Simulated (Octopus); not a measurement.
**H2S (hydrogen sulfide), step by step**

Aim: a series of 20 runs (PBE, UPBE, PZ81 LDA) of H2S. The setting varied is the grid spacing. 

Program for the calculation: Octopus 16.4.

12 further runs of the same task are left out: 12 set aside as unsound or not needed.

## 1. The molecule

H2S: 3 atoms, total charge 0, spin state singlet. As SMILES, `S`. The coordinates come from a PBE0-D4/def2-TZVP relaxation.

Bond lengths: S1–H2 1.341 Å, S1–H3 1.341 Å. Angles: H2–S1–H3 92.3°.

## 2. Energy and gradient at PBE (scalar, in the pseudopotentials, hscv_lda potentials, box margin 4.5 angstrom, extra states 0, grid spacing 0.195 angstrom, mix field default) (run 1)

geometry.xyz

```xyz
3

S      0.495500    -0.280600     0.243900
H      0.097900     0.997700     0.162400
H     -0.593400    -0.717100    -0.406300
```

Started as:

```console
OMP_NUM_THREADS=1 octopus > gs.log
```

What it wrote:

```text
Version                : 16.4
************************** Calculation Mode **************************
Input: [CalculationMode = gs]
Input: [SpinComponents = unpolarized]
******************************* Space ********************************
Octopus will run in 3 dimension(s).
Octopus will treat the system as periodic in 0 dimension(s).
Input: [AllElectronType = no]
Input: [PseudopotentialSet = hscv_lda]
Reading Coordinates from geometry.xyz
****************************** Species *******************************
** Warning:
**   Eigenstate for l =  1 is not normalized
**   (abs(1 - norm) =     0.000011)
** Warning:
**   Eigenstate for l =  2 is not normalized
**   (abs(1 - norm) =     0.028602)
  Species 'S'
    type             : pseudopotential
    file format      : QSO
    valence charge   : 6.0
    atomic number    :  16
    form on file     : semilocal
    orbital origin   : from file
    lmax             : 2
    llocal           : 2
    projectors per l : 1
    total projectors : 2
    application form : kleinman-bylander
    orbitals         :  2
    bound orbitals   :  2
** Warning:
**   Eigenstate for l =  0 is not normalized
**   (abs(1 - norm) =     0.028018)
  Species 'H'
    type             : pseudopotential
    file format      : QSO
    valence charge   : 1.0
    atomic number    :   1
    form on file     : semilocal
    orbital origin   : from file
    lmax             : 0
    llocal           : 0
    projectors per l : 1
    total projectors : 0
    application form : local
    orbitals         :  1
    bound orbitals   :  1
***************************** Symmetries *****************************
Symmetry elements : (sigma)
Symmetry group    : Cs
Input: [CurvMethod = curv_affine]
Input: [DerivativesStencil = stencil_star]
Input: [SmearingFunction = semiconducting]
Input: [SymmetrizeDensity = no]
******************************* States *******************************
Total electronic charge  =        8.000
Number of states         =        4
States block-size        =        4
************************** Parallelization ***************************
Info: Octopus will run in *serial*
******************************** Grid ********************************
Simulation Box:
  Type = minimum
  Radius  [A] =   4.500
Main mesh:
  Spacing [A] = ( 0.195, 0.195, 0.195)    volume/point [A^3] =      0.00741
  # inner mesh =      72171
  # total mesh =     105116
  Grid Cutoff [eV] =   988.902370    Grid Cutoff [Ry] =    72.682990
Input: [StatesPack = yes]
** Warning:
**   The XCFunctional that you selected does not match the one used
**   to generate the pseudopotentials.
Input: [StatesOrthogonalization = cholesky_serial]
**************************** Theory Level ****************************
Input: [TheoryLevel = kohn_sham]
Exchange-correlation:
  Exchange
    Perdew, Burke & Ernzerhof (GGA)
  Correlation
    Perdew, Burke & Ernzerhof (GGA)
****************************** Hartree *******************************
Input: [DressedOrbitals = no]
The chosen Poisson solver is 'interpolating scaling functions'
Input: [FilterPotentials = filter_TS]
Info: Pseudopotential for S
  Radii for localized parts:
    local part     =  1.5 A
    non-local part =  1.2 A
    orbitals       =  4.6 A
Info: Pseudopotential for H
  Radii for localized parts:
    local part     =  1.1 A
    non-local part =  0.0 A
    orbitals       =  1.9 A
Input: [RelativisticCorrection = non_relativistic]
Input: [DFTULevel = dft_u_none]
Input: [MagneticConstrain = 0]
****************** Approximate memory requirements *******************
Mesh
  global  :       0.8 MiB
  local   :       3.2 MiB
  total   :       4.0 MiB
States
  real    :       3.2 MiB (par_kpoints + par_states + par_domains)
  complex :       6.4 MiB (par_kpoints + par_states + par_domains)
Info: Generating external potential
      done.
Input: [InteractionTiming = timing_exact]
Info: Octopus initialization completed.
Info: Starting calculation mode.
Info: Allocating ground state wave-functions
      Block       1 contains       4 states:       1 -       4
Info: Ground-state allocation done.
**************************** Eigensolver *****************************
Input: [Eigensolver = cg]
Input: [Preconditioner = pre_filter]
Input: [PreconditionerFilterFactor = 0.5000]
Input: [SubspaceDiagonalization = standard]
Input: [MixField = potential] (what to mix during SCF cycles)
Input: [MixingScheme = broyden]
Info: Mixing uses    4 steps and restarts after   20 steps.
Input: [LCAOStart = lcao_states]
Input: [LCAOScaleFactor = 1.000]
Input: [LCAOMaximumOrbitalRadius = 10.58 A]
Info: Unnormalized total charge =      3.887830
Info: Renormalized total charge =      8.000000
Info: Setting up Hamiltonian.
Info: Performing initial LCAO calculation with      4 orbitals.
Info: Getting Hamiltonian matrix elements.
Eigenvalues [eV]
 #st  Spin   Eigenvalue      Occupation
   1   --   -21.594940       2.000000
   2   --     1.412991       2.000000
   3   --     2.768738       2.000000
   4   --     5.034072       2.000000
Info: Ground-state restart information will be written to 'restart/gs'.
Info: SCF using real wavefunctions.
Info: Starting SCF iteration.
*********************** SCF CYCLE ITER #    1 ************************
 etot  = -2.58464261E+02 abs_ev   =  6.22E+01 rel_ev   =  7.15E-01
 ediff =        9.50E+00 abs_dens =  4.40E+00 rel_dens =  5.50E-01
Converged eigenvectors: 0
#  State  Eigenvalue [eV]  Occupation    Error
      1      -22.027302    2.000000   ( 6.8E-02)
      2      -11.506142    2.000000   ( 2.9E-01)
      3      -10.628356    2.000000   ( 3.9E-01)
      4        0.662194    2.000000   ( 3.5E-01)
                                                                     ^
*********************** SCF CYCLE ITER #    2 ************************
 etot  = -2.71678059E+02 abs_ev   =  1.32E+01 rel_ev   =  1.32E-01
 ediff =        4.86E-01 abs_dens =  1.14E+00 rel_dens =  1.42E-01
Converged eigenvectors: 0
#  State  Eigenvalue [eV]  Occupation    Error
      1      -22.866481    2.000000   ( 2.3E-02)
      2      -13.443962    2.000000   ( 7.1E-02)
      3      -12.956533    2.000000   ( 3.8E-02)
      4       -0.834410    2.000000   ( 7.4E-02)
                                                                     ^
[eigenvalue tables of the cycles between left out]
*********************** SCF CYCLE ITER #    3 ************************
 etot  = -3.34590651E+02 abs_ev   =  2.62E+01 rel_ev   =  2.07E-01
 ediff =        2.31E+00 abs_dens =  3.32E+00 rel_dens =  4.15E-01
*********************** SCF CYCLE ITER #    4 ************************
 etot  = -3.75681915E+02 abs_ev   =  1.37E+00 rel_ev   =  1.07E-02
 ediff =        1.51E+00 abs_dens =  3.27E+00 rel_dens =  4.09E-01
*********************** SCF CYCLE ITER #    5 ************************
 etot  = -3.75276318E+02 abs_ev   =  4.92E-01 rel_ev   =  3.87E-03
 ediff =        1.49E-02 abs_dens =  8.91E-02 rel_dens =  1.11E-02
*********************** SCF CYCLE ITER #    6 ************************
 etot  = -3.73599169E+02 abs_ev   =  7.08E-01 rel_ev   =  5.60E-03
 ediff =        6.16E-02 abs_dens =  8.27E-02 rel_dens =  1.03E-02
*********************** SCF CYCLE ITER #    7 ************************
 etot  = -3.41044638E+02 abs_ev   =  1.69E+01 rel_ev   =  1.54E-01
 ediff =        1.20E+00 abs_dens =  1.04E+00 rel_dens =  1.30E-01
*********************** SCF CYCLE ITER #    8 ************************
 etot  = -2.90421078E+02 abs_ev   =  3.08E+01 rel_ev   =  3.90E-01
 ediff =        1.86E+00 abs_dens =  9.51E-01 rel_dens =  1.19E-01
*********************** SCF CYCLE ITER #    9 ************************
 etot  = -3.09135609E+02 abs_ev   =  1.11E+01 rel_ev   =  1.23E-01
 ediff =        6.88E-01 abs_dens =  5.35E-01 rel_dens =  6.69E-02
*********************** SCF CYCLE ITER #   10 ************************
 etot  = -3.16680316E+02 abs_ev   =  3.14E+00 rel_ev   =  3.38E-02
 ediff =        2.77E-01 abs_dens =  4.36E-01 rel_dens =  5.45E-02
*********************** SCF CYCLE ITER #   11 ************************
 etot  = -3.12526794E+02 abs_ev   =  2.69E+00 rel_ev   =  2.97E-02
 ediff =        1.53E-01 abs_dens =  8.76E-02 rel_dens =  1.10E-02
*********************** SCF CYCLE ITER #   12 ************************
 etot  = -3.11603727E+02 abs_ev   =  4.71E-01 rel_ev   =  5.24E-03
 ediff =        3.39E-02 abs_dens =  6.07E-02 rel_dens =  7.59E-03
*********************** SCF CYCLE ITER #   13 ************************
 etot  = -3.11564342E+02 abs_ev   =  3.42E-02 rel_ev   =  3.80E-04
 ediff =        1.45E-03 abs_dens =  6.31E-03 rel_dens =  7.89E-04
*********************** SCF CYCLE ITER #   14 ************************
 etot  = -3.12250405E+02 abs_ev   =  3.27E-01 rel_ev   =  3.62E-03
 ediff =        2.52E-02 abs_dens =  3.42E-02 rel_dens =  4.27E-03
*********************** SCF CYCLE ITER #   15 ************************
 etot  = -3.11962571E+02 abs_ev   =  1.92E-01 rel_ev   =  2.13E-03
 ediff =        1.06E-02 abs_dens =  1.08E-02 rel_dens =  1.35E-03
*********************** SCF CYCLE ITER #   16 ************************
 etot  = -3.11831135E+02 abs_ev   =  6.63E-02 rel_ev   =  7.36E-04
 ediff =        4.83E-03 abs_dens =  7.45E-03 rel_dens =  9.32E-04
*********************** SCF CYCLE ITER #   17 ************************
 etot  = -3.11765984E+02 abs_ev   =  3.67E-02 rel_ev   =  4.07E-04
 ediff =        2.39E-03 abs_dens =  2.86E-03 rel_dens =  3.58E-04
*********************** SCF CYCLE ITER #   18 ************************
 etot  = -3.11723129E+02 abs_ev   =  2.05E-02 rel_ev   =  2.28E-04
 ediff =        1.57E-03 abs_dens =  2.20E-03 rel_dens =  2.75E-04
*********************** SCF CYCLE ITER #   19 ************************
 etot  = -3.11718088E+02 abs_ev   =  1.93E-03 rel_ev   =  2.15E-05
 ediff =        1.85E-04 abs_dens =  3.60E-04 rel_dens =  4.49E-05
*********************** SCF CYCLE ITER #   20 ************************
 etot  = -3.11721803E+02 abs_ev   =  7.24E-04 rel_ev   =  8.05E-06
 ediff =        1.37E-04 abs_dens =  3.80E-04 rel_dens =  4.75E-05
*********************** SCF CYCLE ITER #   21 ************************
 etot  = -3.11721147E+02 abs_ev   =  5.13E-04 rel_ev   =  5.70E-06
 ediff =        2.41E-05 abs_dens =  4.32E-05 rel_dens =  5.41E-06
*********************** SCF CYCLE ITER #   22 ************************
 etot  = -3.11721173E+02 abs_ev   =  5.30E-05 rel_ev   =  5.89E-07
 ediff =        9.79E-07 abs_dens =  1.57E-05 rel_dens =  1.96E-06
*********************** SCF CYCLE ITER #   23 ************************
 etot  = -3.11721289E+02 abs_ev   =  1.16E-04 rel_ev   =  1.29E-06
 ediff =        4.25E-06 abs_dens =  2.50E-05 rel_dens =  3.13E-06
*********************** SCF CYCLE ITER #   24 ************************
 etot  = -3.11721375E+02 abs_ev   =  2.66E-05 rel_ev   =  2.96E-07
 ediff =        3.15E-06 abs_dens =  6.35E-06 rel_dens =  7.94E-07
Converged eigenvectors: 0
#  State  Eigenvalue [eV]  Occupation    Error
      1      -18.576612    2.000000   ( 2.4E-07)
      2      -11.021753    2.000000   ( 8.2E-07)
      3       -9.080450    2.000000   ( 1.3E-06)
      4       -6.309185    2.000000   ( 3.7E-07)
                                                                     ^
*********************** SCF CYCLE ITER #   25 ************************
 etot  = -3.11721383E+02 abs_ev   =  2.07E-05 rel_ev   =  2.31E-07
 ediff =        3.07E-07 abs_dens =  3.45E-06 rel_dens =  4.31E-07
Converged eigenvectors: 0
#  State  Eigenvalue [eV]  Occupation    Error
      1      -18.576609    2.000000   ( 1.5E-07)
      2      -11.021746    2.000000   ( 5.7E-07)
      3       -9.080448    2.000000   ( 3.0E-07)
      4       -6.309187    2.000000   ( 2.2E-07)
                                                                     ^
Info: SCF converged in   25 iterations
** Warning:
**   Some of the states are not fully converged!
Info: Number of matrix-vector products:        760
Octopus emitted 5 warnings.
```

Run time: 4.5 s. Hardware: 1 thread of Arm Neoverse V2, shared host; peak memory 0.078 GiB.

[end of part 1 of 4]
